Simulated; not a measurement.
# 1,2-elimination

Start structure (AlH$_{3}$SO, closed shell), relaxed at PBE0-D4/def2-TZVP:

```
6
angstrom
Al 0.3468 0.0951 0.2429
H 1.9008 0.3144 0.3096
S -0.6689 -0.4163 -1.6219
H 0.4816 -0.4045 -2.3171
O -0.5570 0.2615 1.6595
H -1.5032 0.1497 1.7270
```

The step: AlH₃SO ([OH][AlH][SH]) → AlHSO ([OH][Al][S]) + H₂; bonds formed: H2–H4; bonds broken: Al1–H2, S3–H4. Program: an electronic-structure code. Basis: def2-TZVPP and def2-QZVPP. Cores are frozen in the correlated methods. Extrapolation: Hartree–Fock as exp(−7.88 √X), correlation as X^−2.97. Energies below are by CCSD(T) at an estimated basis limit (MP2 extrapolated from triple and quadruple zeta, plus CCSD(T) − MP2 in triple zeta).

(1) What are the electronic barrier and the energy of the step, from the start structure to the end structure? (An estimate is asked for; the value comes from the calculation.)

No T1 diagnostic of these runs exceeds 0.018.

## Answers

(1) By the calculation: Barrier 190.4 kJ/mol; step energy 128.4 kJ/mol (uphill); reverse barrier, their difference, 61.9 kJ/mol. Barrier and step energy count from the start structure, the reverse barrier from the end structure.

The saddle point: One imaginary mode of 994i cm⁻¹.
| pair | start (Å) | saddle (Å) | end (Å) |
| --- | --- | --- | --- |
| H2–H4 | 3.07 | 0.97 | 0.76 |
| Al1–H2 | 1.57 | 1.78 | 2.27 |
| S3–H4 | 1.34 | 1.87 | 3.10 |

Zero-point energy (harmonic, PBE0-D4): ZPE is 78.8 kJ/mol at the start and 73.1 kJ/mol at the saddle, so the barrier goes from 190.4 to 184.6 kJ/mol.

First-order rate constant out of the start structure at 898 K by transition-state theory, with harmonic vibrational free energies alone and no tunnelling: ΔA‡ = 190.8 kJ/mol, so k = (kB T/h) exp(−ΔA‡/kB T) ≈ 10^2 s⁻¹ (an order of magnitude at best: rotation, the number of equivalent paths and anharmonicity are left out).

Labels in which every atom is bracketed show which atoms are joined, not bond orders.

For scale, one of the runs: CCSD(T)/def2-TZVPP, 157 basis functions, launched by `dft run in.yaml --threads 2 --pin off --events-out ev --progress --plain --max-ram 4352MiB`. The run took 14 s on 2 CPU threads of an Arm Neoverse V2 (shared host), with 1 GiB of host memory at its peak.
